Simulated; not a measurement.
Energy of Au (space group No. 227) less that of fcc Au, by level of theory

Au (space group No. 227) is gold set in the diamond structure, a hypothetical crystal. No measured value is used here.

Question: Put these levels in order of the energy of Au (space group No. 227) less that of fcc Au that they give for Au, smallest first: PBE, PBE-D3(BJ), PBEsol.

Answer: PBE (717 meV/atom), PBEsol (942 meV/atom), PBE-D3(BJ) (967 meV/atom)

Density-functional levels without +SOC have no spin–orbit coupling. Each level is taken at its own relaxed cell. The program's density-functional and Hartree–Fock values are scalar-relativistic unless marked +SOC, with PAW data made under PBE.
